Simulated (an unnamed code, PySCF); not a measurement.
System: C₃H₅O₂ (charge 0, doublet). It need not be the lowest isomer of its formula. SMILES: [CH2]OC(C)=O
Coordinates optimised at B3LYP-D3(BJ)/def2-TZVP (unnamed code):
```
C
O 1 1.1993
O 1 1.3736 2 122.89
C 3 1.3605 1 118.55 2 0.00
H 4 1.0750 3 114.17 1 180.00
H 4 1.0761 5 126.72 3 180.00
C 1 1.4991 2 126.81 3 -180.00
H 7 1.0860 1 109.40 2 0.00
H 7 1.0910 8 110.02 1 -120.94
H 7 1.0910 8 110.02 9 -118.12
```
Charge 0, spin multiplicity 2.


Property: enthalpy of formation at 298 K (from the atomisation energy, B3LYP-D3(BJ)/def2-TZVP harmonic zero-point and thermal terms from the unnamed code, and the atoms' enthalpies of formation in the G2/97 table; no spin-orbit terms, and no core term in the frozen-core levels), in kJ/mol. Cores are frozen in the correlated levels unless marked. Open shells are spin-unrestricted. No spin-orbit coupling. Non-relativistic. The coupled-cluster limit lacks core correlation, which all-electron functionals hold. CBS marks a two-point X^-3 extrapolation of the correlation energy; Hartree-Fock from the larger set. [CCSD(T)-MP2]/basis is that difference in the basis named.

```tsv
level	program	enthalpy of formation at 298 K (kJ/mol)
HF/cc-pVDZ	unnamed code	1044.0
HF/def2-TZVPD	PySCF	986.8
r2SCANh-D4/def2-TZVPD	unnamed code + dftd4	-213.8
HSE06-D3(BJ)/def2-TZVPD	unnamed code + dftd3	-250.3
```

Question: Estimate the value at RI-MP2/CBS(cc-pVTZ,cc-pVQZ)+[CCSD(T)-MP2]/cc-pVTZ as computed with the unnamed code.

Answer: -206.6 kJ/mol
